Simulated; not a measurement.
Debugging a geometry optimisation of C4H4S, SMILES CC#CC=S (the DFT code, driven from Python).

The script, `c4h4s.py`:
```python
import dft
from ase import Atoms
import numpy as np

atoms = Atoms(["C", "C", "C", "C", "S", "H", "H", "H", "H"], positions=[
    (-0.1135, -1.447, -1.1781),
    (-0.0416, -0.3247, -0.2122),
    (0.031, 0.5739, 0.5716),
    (0.2601, 1.6436, 1.5479),
    (0.2136, 3.1853, 0.9565),
    (-1.1947, -1.4773, -1.5414),
    (0.1605, -2.3577, -0.7476),
    (0.5146, -1.1978, -2.0656),
    (0.2584, 1.3554, 2.6518),
])
molecule = dft.Crystal.molecule_from_ase(atoms)

job = molecule.calculation()
job = job.basis(gaussian="cc-pVDZ")
job = job.functional("pbe0", dispersion="d3bj")
job = job.basis(500)
symbols = [site.symbol for site in molecule.cartesian_sites]
start = np.array([site.position_ang for site in molecule.cartesian_sites], dtype=float)
summary = job.relax(force_tolerance=0.01, max_steps=30).run().report
end = np.array(summary["positions_ang"])

print("reference energy %16.6f eV" % summary["reference_energy_ev"])
print("total energy     %16.6f eV" % summary["free_energy_ev"])
print("occupied (up, down):", summary["n_occupied"], " virtual:", summary["n_virtual"], " frozen:", summary["n_frozen"])

print("bond        before    after (A)")
for i, j in [(0, 1), (0, 5), (0, 6), (0, 7), (1, 2), (2, 3), (3, 4), (3, 8)]:
    d0, d1 = (np.linalg.norm(xyz[i] - xyz[j]) for xyz in (start, end))
    print(f"{symbols[i]}{i}-{symbols[j]}{j}".ljust(10), f"{d0:8.4f} {d1:8.4f}")
with open("c4h4s_opt.xyz", "w") as handle:
    handle.write(f"{len(symbols)}\nrelaxed C4H4S\n")
    handle.writelines(f"{s:2s} {x:11.6f} {y:11.6f} {z:11.6f}\n" for s, (x, y, z) in zip(symbols, end))
```

```console
$ python c4h4s.py
Traceback (most recent call last):
  File "c4h4s.py", line 24, in <module>
    summary = job.relax(force_tolerance=0.01, max_steps=30).run().report
              ~~~~~~~~~~~~~~~~~~~~~~~~~~~~~~~~~~~~~~~~~~~~~~~~~^^
  ...
dft.RefusalError: invalid value for `basis.gaussian`: such a run doesn't read basis.ecutwfc; remove what it names
$ echo $?
1
```
(Library frames cut from the traceback.)

What is wrong, and how is it mended?

The fault: a plane-wave cutoff beside a Gaussian basis. The cap on steps that the faulty run carried goes too. The change:

```diff
--- before
+++ after
@@ -20,6 +20,5 @@
 job = job.functional("pbe0", dispersion="d3bj")
-job = job.basis(500)
 symbols = [site.symbol for site in molecule.cartesian_sites]
 start = np.array([site.position_ang for site in molecule.cartesian_sites], dtype=float)
-summary = job.relax(force_tolerance=0.01, max_steps=30).run().report
+summary = job.relax(force_tolerance=0.01).run().report
 end = np.array(summary["positions_ang"])
```

After the fix:

```console
$ python c4h4s.py
reference energy    -15037.498971 eV
total energy        -15037.655583 eV
occupied (up, down): [22, 22]  virtual: [72, 72]  frozen: 0
bond        before    after (A)
C0-C1        1.4825   1.4481
C0-H5        1.1410   1.1015
C0-H6        1.0439   1.1000
C0-H7        1.1155   1.1011
C1-C2        1.1946   1.2198
C2-C3        1.4663   1.4087
C3-S4        1.6519   1.6357
C3-H8        1.1409   1.1015
```

It writes `c4h4s_opt.xyz`:
```text
9
relaxed C4H4S
C    -0.139059   -1.419855   -1.173031
C    -0.014564   -0.336636   -0.220068
C     0.084531    0.596506    0.559184
C     0.203490    1.651513    1.485121
S     0.127601    3.242829    1.114337
H    -1.159422   -1.448114   -1.587034
H     0.071876   -2.394988   -0.709649
H     0.555149   -1.275395   -2.015473
H     0.358798    1.337840    2.529512
```

Notes:
- Total energies depend on the basis set; only differences at equal settings carry meaning.
- The end point is the stationary point reached from this start; no frequency run checks that it is a minimum, and the basis set is modest.
- Total less reference energy is the dispersion correction.
- It ran for 42 s on 1 thread of Arm Neoverse V2, on a shared host, peak memory 0.26 GiB.

(Lines on the test bed's own set-up are left out of the output.)
